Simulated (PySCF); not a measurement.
Geometries of 3 isomers of C4H7Cl, from PBE0-D3(BJ)/def2-SVP geometry optimisation, gas phase in PySCF. One conformer each, no zero-point energy, no frequencies.

**Question.** Which is lowest in electronic energy at this level?
A.
```xyz
12
angstrom
Cl     1.849    0.371   -1.813
C      0.971    0.092   -0.286
C     -0.145    1.069    0.095
C     -0.925   -0.145    0.642
C     -0.040   -1.057   -0.231
H      1.735    0.010    0.499
H      0.107    1.895    0.775
H     -0.617    1.478   -0.810
H     -2.010   -0.172    0.466
H     -0.741   -0.301    1.716
H     -0.484   -1.219   -1.225
H      0.301   -2.021    0.172
```
B.
```xyz
12
angstrom
C      1.352   -0.256    0.454
C     -0.061   -0.155   -0.037
C     -0.659    1.214   -0.081
C     -0.710   -1.266   -0.409
Cl    -2.338   -1.305   -0.995
H      1.733   -1.286    0.416
H      1.428    0.101    1.495
H      2.020    0.381   -0.149
H     -1.718    1.190   -0.366
H     -0.117    1.846   -0.805
H     -0.567    1.708    0.901
H     -0.249   -2.255   -0.372
```
C.
```xyz
12
angstrom
C      0.111    1.317   -0.564
C      0.190    0.011   -0.285
C     -0.983   -0.917   -0.343
C      1.497   -0.586    0.136
Cl     2.048   -1.875   -0.995
H     -0.840    1.780   -0.842
H      0.991    1.966   -0.522
H     -0.779   -1.745   -1.041
H     -1.895   -0.398   -0.668
H     -1.172   -1.372    0.644
H      2.293    0.168    0.173
H      1.415   -1.068    1.122
```

**Answer.** B. That is 1-chloro-2-methylpropene (`CC(C)=CCl`), 2.7 kcal/mol below the next.

| SMILES | atoms numbered as above | E (Eh) | relative (kcal/mol) | relative (kJ/mol) | dipole (D) |
| --- | --- | --- | --- | --- | --- |
| CC(C)=CCl | [CH3:1][C:2]([CH3:3])=[CH:4][Cl:5] | -616.23110 | 0.0 | 0.0 | 1.84 |
| ClC1CCC1 | [Cl:1][CH:2]1[CH2:3][CH2:4][CH2:5]1 | -616.22672 | 2.7 | 11.5 | 2.02 |
| C=C(C)CCl | [CH2:1]=[C:2]([CH3:3])[CH2:4][Cl:5] | -616.22557 | 3.5 | 14.5 | 1.72 |

Timing: 3 timed runs behind this (PBE0-D3(BJ)/def2-SVP geometry optimisation; inputs of 12 atoms) took 21 to 32 s of wall time each, on one thread of Intel Xeon 6975P-C or Intel Xeon Platinum 8375C (where recorded). Some hosts were shared with other jobs.
